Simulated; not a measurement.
Input file for the program: R-CCSD(T)/aug-cc-pV(D+d)Z on SiH4 (SMILES [SiH4]) with ghost functions, monomers drawn apart or pushed together. Files ending in .json are basis or fitting sets from the Basis Set Exchange.

Input:
```yaml
crystal:
  periodic: [false, false, false]
  atoms:
    - {symbol: Si, position_ang: [-0.01403670, -0.00036480, 0.16241460]}
    - {symbol: H, position_ang: [0.61465938, 1.04075699, 1.01291208]}
    - {symbol: H, position_ang: [0.23914788, 0.38959032, -1.24868458]}
    - {symbol: H, position_ang: [-1.47000788, -0.03709266, 0.39428840]}
    - {symbol: H, position_ang: [0.62066218, -1.30879196, 0.41315955]}
basis:
  gaussian:
    orbitals: aug-cc-pV_D+d_Z.json
    ghost_atoms:
      - {symbol: N, position_ang: [0.90083851, 0.37639702, 6.50813770]}
      - {symbol: C, position_ang: [0.02081264, -0.65058357, 6.52944608]}
      - {symbol: O, position_ang: [-0.53341724, -1.11057608, 5.55438853]}
      - {symbol: H, position_ang: [1.12403812, 0.81741609, 5.62965094]}
      - {symbol: H, position_ang: [1.32173387, 0.71821750, 7.35352851]}
      - {symbol: H, position_ang: [-0.15013647, -1.04486853, 7.54707965]}
magnetization: {spin_polarized: false}
correlation: {method: ccsd_t, electrons: outside_noble_gas}
scf: {lower_state_search: off}
```

The log:

```
Functional definition: HF
[...]
these checks for a lower state are left out or cut short: stability, starts, cluster_reference, orbital_swaps, neighbouring_geometries, increment
integrals: 0.44 GiB planned
1316 factors; integrals over basis functions are off by at most 8.9e-4 eV
mean field: 0.34 GiB planned
mean field evaluation 1: about -7924.6781 eV, gradient 9.8e0 eV
mean field evaluation 2: about -7924.6773 eV, gradient 9.8e0 eV
mean field evaluation 4: about -7925.3150 eV, gradient 3.2e-1 eV
mean field evaluation 8: about -7925.3160 eV, gradient 1.5e-5 eV
mean field -7925.31603090 eV, -291.2499921635 hartree, gradient 9.7e-7 eV, S^2 0.000000; 0 other end points of the search recorded, 0 dependent functions left out
5 core orbitals not correlated
reference -7925.31603090 eV, -291.2499921635 hartree; 4, 4 occupied and 155, 155 virtual orbitals, 1316 factors
second order -3.30807642 eV of doubles, -0.00000000 eV of singles
coupled cluster: 1.27 GiB planned
cycle   1  -3.94931216 eV  change   -6.4e-1 eV  update   5.6e-2
cycle   2  -4.17422420 eV  change   -2.2e-1 eV  update   1.9e-2
cycle   3  -4.17818222 eV  change   -4.0e-3 eV  update   4.2e-3
cycle   4  -4.17704709 eV  change    1.1e-3 eV  update   1.4e-3
cycle   5  -4.17685053 eV  change    2.0e-4 eV  update   4.0e-4
cycle   6  -4.17680627 eV  change    4.4e-5 eV  update   8.2e-5
cycle   7  -4.17681233 eV  change   -6.1e-6 eV  update   2.1e-5
cycle   8  -4.17681704 eV  change   -4.7e-6 eV  update   5.6e-6
perturbative correction -0.07888977 eV, -0.0028991455 hartree
Total energy: -7929.57173771 eV, -291.4063865041 hartree
Checks for a lower state left out: stability, starts, cluster_reference, orbital_swaps, neighbouring_geometries, increment
```

The calculation finished and met its thresholds.

Cost: roughly 23 core-seconds.
